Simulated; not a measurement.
A run for the program: R-PBE/def2-TZVPP on CH2O2 (SMILES O=CO), a point of a torsion scan.

Input:
```yaml
crystal:
  periodic: [false, false, false]
  atoms:
    - {symbol: O, position_ang: [-1.36577265, -0.38256100, -0.71833231]}
    - {symbol: C, position_ang: [-0.45149729, -0.10706013, -0.01480213]}
    - {symbol: O, position_ang: [0.81504440, -0.47290522, -0.25807458]}
    - {symbol: H, position_ang: [-0.56035452, 0.51559638, 0.89969048]}
    - {symbol: H, position_ang: [1.46021062, 0.21126109, -0.04566278]}
basis:
  gaussian:
    orbitals: def2-TZVPP
hamiltonian:
  xc: {name: PBE}
scf: {lower_state_search: off}
```

The log:

```
WARN dft: RAYON_NUM_THREADS=2 ignored (pool sized by the plan → 2); use --threads N
Functional definition: PBE
these checks for a lower state are left out or cut short: stability, starts, cluster_reference, orbital_swaps, neighbouring_geometries, increment
integrals: 0.03 GiB planned
600 factors; their error is unknown
mean field: 0.28 GiB planned
mean field evaluation 1: about -5153.7589 eV, gradient 6.3e1 eV
mean field evaluation 2: about -5126.5134 eV, gradient 1.3e2 eV
mean field evaluation 4: about -5159.8884 eV, gradient 1.4e1 eV
mean field evaluation 8: about -5160.2075 eV, gradient 2.1e-1 eV
mean field evaluation 16: about -5160.1987 eV, gradient 5.4e-5 eV
mean field -5160.19866361 eV, -189.6338031794 hartree, gradient 1.2e-6 eV, S^2 0.000000; 0 other end points of the search recorded, 0 dependent functions left out
reference -5160.19869085 eV, -189.6338041806 hartree; 12, 12 occupied and 109, 109 virtual orbitals, 600 factors
Total energy: -5160.19869085 eV, -189.6338041806 hartree
Checks for a lower state left out: stability, starts, cluster_reference, orbital_swaps, neighbouring_geometries, increment
```

Self-consistency was reached.

Cost: roughly 0.7 core-seconds.
